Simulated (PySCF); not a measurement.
Donors bound to Ga(CH3)3. All species are isolated molecules in the gas phase. One relaxed conformer stands for each flexible species; it need not be the lowest. Strings in code marks are SMILES.

The dipole moment from two functionals at the same geometries (PBE0-D3(BJ)/def2-SVP), both in PySCF: PBE-D3(BJ)/def2-TZVP and B3LYP-D3(BJ)/def2-TZVP. B3LYP has the VWN-RPA correlation part, as in Gaussian. 

```tsv
species	PBE-D3(BJ)/def2-TZVP (D)	B3LYP-D3(BJ)/def2-TZVP (D)
adduct with N(CH3)3 ([Ga(CH3)3(N(CH3)3)])	3.99	4.11
free base O(CH3)2 (`COC`)	1.06	1.16
free base NCH	2.94	3.05
free base CH3OH	1.58	1.65
```

Over these rows, drawn at random from the members with no instability flagged (it was tested for open shells, ions and some series alone), PBE minus B3LYP-D3(BJ): mean -0.10 D, from -0.13 D to -0.08 D.
